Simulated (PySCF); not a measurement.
## Core binding energy against partial charge

Species: C3H8FN.
Numbering: `[CH3:1][C@H:2]([NH2:3])[CH2:4][F:5]`

Geometry (PBE0-D3(BJ)/def2-SVP, Å), atoms numbered from 1 in this order:
```xyz
13
C3H8FN angstrom
C     -1.1024   -0.7636   -0.0718
C      0.1956   -0.1171    0.4097
N      0.0384    1.2050    0.9879
C      1.2117   -0.0205   -0.7096
F      0.7201    0.7930   -1.7113
H     -1.8390   -0.8125    0.7450
H     -0.9389   -1.7898   -0.4387
H     -1.5378   -0.1745   -0.8936
H      0.6529   -0.7700    1.1767
H     -0.6728    1.1934    1.7156
H     -0.2974    1.8413    0.2654
H      2.1448    0.4275   -0.3322
H      1.4246   -1.0120   -1.1432
```

Binding energies: delta-SCF UKS SCAN, pcX-2 on the ionised atom, pcseg-1 elsewhere, spin-free X2C in PySCF. Charges: PBE0/pcSseg-1 ground-state density, for the ionised atom.

```csv
atom,environment,C 1s (eV),Mulliken (e),IAO (e),Hirshfeld (e),ESP (e)
C1,methyl carbon,290.67,-0.246,-0.433,-0.128,-0.530
C2,sp3 carbon bound to nitrogen,291.68,-0.208,-0.007,+0.010,+0.462
C4,sp3 C–F carbon,292.94,+0.203,+0.043,+0.023,-0.059
```

How well does each charge scheme correlate with the binding energies over these sites?

Mulliken: r = 0.93, slope 4.2 eV per e; IAO: r = 0.88, slope 3.8 eV per e; Hirshfeld: r = 0.87, slope 11.8 eV per e; ESP: r = 0.42, slope 1.0 eV per e. Mulliken charges have the highest r, on only 3 points.

The point-charge model writes a binding energy as kq + V + constant, with V the potential of the other atoms' charges at the site. What does it give with the Hirshfeld charges?

V = Σ 14.40 eV Å × q/r over all other atoms: +1.53 eV at C1, -0.72 eV at C2, -0.27 eV at C4. Fitting binding energy − V to q gives k = 25.5 eV per e and leaves an rms residual of 0.19 eV, against 0.45 eV for the fit on q alone. The model has no term for differences in relaxation between sites.

The structure is a single PBE0-D3(BJ)/def2-SVP conformer in the gas phase; no vibrational or solvent corrections.

Time and hardware: of two timed runs behind this (inputs of 13 atoms), the shorter needed 12 s of wall time and the longer 31 s, on one thread of Arm Neoverse V1. Of these: PBE0/pcSseg-1 NMR shielding, 12 s. The hosts were shared with other jobs.
